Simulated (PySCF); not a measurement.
Work out the structure from these simulated measurements.

Formula: CHF3O.

- UV, strongest line: among the 8 lowest singlet transitions: S6 at 11.26 eV (110 nm, f = 0.029) [TDDFT B3LYP/def2-SVPD]
- Dipole: 2.17 D [B3LYP/def2-SVPD]
- UV, first state: lowest singlet excitation: 8.89 eV (139 nm, f = 0.015) [TDDFT B3LYP/def2-SVPD]
- Polarisability: 22.6 au [B3LYP/def2-SVPD]
- XPS: C1s 300.4, O1s 541.5, F1s 694.3 (×3) eV [ΔSCF SCAN, pcX-2 on the ionised atom, pcseg-1 elsewhere, spin-free X2C]
- Rotational structure: rotational constants A, B, C: 5.735, 5.722, 5.636 GHz [GFN2-xTB]
- Triplet: lowest triplet excitation (Tamm–Dancoff): 8.53 eV [TDA B3LYP/def2-SVPD]

Gas-phase values; electronic properties from PySCF, density fitting. Levels stand in brackets. Geometry: GFN2-xTB; no solvent, vibrations or thermal averaging.

Q: Give a SMILES that accounts for the data.

A: Numbering: `[OH:1][C:2]([F:3])([F:4])[F:5]`. Its formula, CHF3O, gives 0 degrees of unsaturation, so no ring and no π bond. The core levels belong to: C1s 300.4 eV, CF3 carbon [C2]; O1s 541.5 eV, alcohol oxygen [O1]; F1s 694.3 eV, fluorine of a CF3 group [F3/F4/F5]. One atom of each topological class was ionised and stands for its class. S1 is mainly HOMO→LUMO (weight 0.98); the largest Löwdin shares of the orbital it empties are 0.67 on the alcohol oxygen, 0.13 on a fluorine of a CF3 group and 0.12 on a fluorine of a CF3 group, of the orbital it fills 0.36 on the alcohol oxygen, 0.31 on the hydroxyl hydrogen, 0.17 on the CF3 carbon and 0.06 on a fluorine of a CF3 group. The optimised geometry has point group Cs and is a nearly spherical top. Structure: `OC(F)(F)F`. The assignments are read from this structure; whether some other isomer fits the data as well wasn't checked.

Conformer computed: `[OH:1][C:2]([F:3])([F:4])[F:5]`: H–O1–C2–F3 -60°.

Run times: two timed runs behind this (inputs of 6 atoms) took 7.6 s of wall time each, on one thread (processor not recorded). Among them: TDDFT B3LYP/def2-SVPD, 7.6 s.
